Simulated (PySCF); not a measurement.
Molfile (atoms numbered from 1):
```
C4H11N
     RDKit          3D

 16 15  0  0  0  0  0  0  0  0999 V2000
    1.3234   -1.1174   -0.8910 C   0  0  0  0  0  0  0  0  0  0  0  0
    0.7463   -0.5684    0.4028 C   0  0  0  0  0  0  0  0  0  0  0  0
   -0.2065    0.6143    0.2366 C   0  0  1  0  0  0  0  0  0  0  0  0
   -1.4474    0.2595   -0.5680 C   0  0  0  0  0  0  0  0  0  0  0  0
   -0.6204    1.0588    1.5579 N   0  0  0  0  0  0  0  0  0  0  0  0
    2.0616   -1.9084   -0.6908 H   0  0  0  0  0  0  0  0  0  0  0  0
    0.5459   -1.5537   -1.5366 H   0  0  0  0  0  0  0  0  0  0  0  0
    1.8318   -0.3301   -1.4716 H   0  0  0  0  0  0  0  0  0  0  0  0
    1.5745   -0.2458    1.0594 H   0  0  0  0  0  0  0  0  0  0  0  0
    0.2118   -1.3573    0.9595 H   0  0  0  0  0  0  0  0  0  0  0  0
    0.3454    1.4006   -0.3291 H   0  0  0  0  0  0  0  0  0  0  0  0
   -2.1232    1.1265   -0.6471 H   0  0  0  0  0  0  0  0  0  0  0  0
   -1.1963   -0.0530   -1.5918 H   0  0  0  0  0  0  0  0  0  0  0  0
   -2.0005   -0.5538   -0.0723 H   0  0  0  0  0  0  0  0  0  0  0  0
   -1.2342    1.8677    1.4831 H   0  0  0  0  0  0  0  0  0  0  0  0
    0.1878    1.3607    2.0991 H   0  0  0  0  0  0  0  0  0  0  0  0
  1  2  1  0
  2  3  1  0
  3  4  1  0
  3  5  1  0
  1  6  1  0
  1  7  1  0
  1  8  1  0
  2  9  1  0
  2 10  1  0
  3 11  1  6
  4 12  1  0
  4 13  1  0
  4 14  1  0
  5 15  1  0
  5 16  1  0
M  END
```

Geometry: PBE0-D3(BJ)/def2-SVP; GIAO absolute shieldings from PySCF, gas phase, non-relativistic, averaged over equivalent atoms.

At PBE0/pcSseg-1 (140 basis functions, 12 s wall time on 1 thread of an x86-64 server CPU, shared host):
```tsv
atoms	σ (ppm)
C3	133.5
C2	150.0
C4	162.1
C1	172.0
N5	207.7
H11	28.57
H9	30.05
H10	30.22
H12/H13/H14	30.34
H6/H7/H8	30.38
H15/H16	30.92
```

Problem. What do these become at wB97X-D/pcSseg-2?

Solution. 
| atoms | σ at wB97X-D/pcSseg-2 | change |
| --- | --- | --- |
| C3 | 131.1 | -2.4 |
| C2 | 148.1 | -1.9 |
| C4 | 161.2 | -0.9 |
| C1 | 171.5 | -0.5 |
| N5 | 204.8 | -2.9 |
| H11 | 28.54 | -0.03 |
| H9 | 30.05 | +0.00 |
| H10 | 30.24 | +0.02 |
| H12/H13/H14 | 30.43 | +0.09 |
| H6/H7/H8 | 30.48 | +0.10 |
| H15/H16 | 30.78 | -0.14 |

The largest change is at N5 (amine nitrogen). Cost: 334 basis functions, 64 s wall time on 1 thread of an x86-64 server CPU, shared host. The order of the carbon signals is the same at both levels.
